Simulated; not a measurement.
## Energy profile

The step: C₃H₇Cl (CC(C)Cl) → C₃H₆ (C=CC) + HCl; bonds formed: Cl1–H8; bonds broken: Cl1–C2, C5–H8 (atoms numbered as in the saddle structure below).

```xyz
11
angstrom
Cl -2.0886 0.5167 1.1811
C 0.3135 -0.1636 0.3801
C -0.0487 -1.1885 -0.6057
H 0.4552 -0.4809 1.4076
C 0.5595 1.1724 0.0532
H 1.1306 1.7782 0.7481
H 0.6075 1.4420 -0.9969
H -0.6238 1.2940 0.4239
H -0.5035 -0.7513 -1.4942
H 0.8950 -1.6662 -0.9129
H -0.6969 -1.9528 -0.1842
```

Electronic energies by CCSD(T) at an estimated basis limit (MP2 extrapolated from triple and quadruple zeta, plus CCSD(T) − MP2 in triple zeta), on PBE0-D4/def2-TZVP structures; C3H7Cl, singlet; no counterpoise correction. Basis: def2-TZVPP and def2-QZVPP; cores frozen in the correlated methods. Extrapolation: Hartree–Fock as exp(−7.88 √X), correlation as X^−2.97.

**Question.** Give the profile in kJ/mol, counted from the start structure. (An estimate is asked for; the value comes from the calculation.)

**Answer.** By the calculation:
```
                                                                                                             point  kJ/mol
                                                                                                   start structure     0.0
                                                                                                            saddle   239.3
                                                                                                     end structure    76.5
separated: HCl (Cl1, H8; singlet) + C3H6 (linked as [CH2][CH][CH3]; C2, C3, H4, C5, H6, H7, H9, H10, H11; singlet)    91.7
```

No T1 diagnostic of these runs exceeds 0.023.

For scale, one of the runs: CCSD(T)/def2-TZVPP, 233 basis functions, launched by `dft run in.yaml --threads 4 --pin off --events-out ev --progress --plain --max-ram 9574MiB`. The run took 78 s on 4 CPU threads of an Arm Neoverse V2 (shared host), with 4.2 GiB of host memory at its peak.
